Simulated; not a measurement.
Zinc-blende AlP, treated with r²SCAN0 (plane waves, PAW).

Numerical settings: plane-wave cutoff 600 eV, 8×8×8 k mesh, finite displacements, scalar-relativistic PAW data made under PBE.

Computed at the level's own relaxed cell.

Harmonic phonon frequencies (cm⁻¹; i marks an imaginary mode; at Γ without the LO shift):

| q point | frequencies |
|---|---|
| Γ | 0 0 0 450 450 450 |
| X | … |
| L | … |

Fill in the missing entries.


- X, frequencies: 159 159 371 421 421 428
- L, frequencies: 116 116 357 414 436 436

No imaginary mode appears at these points.
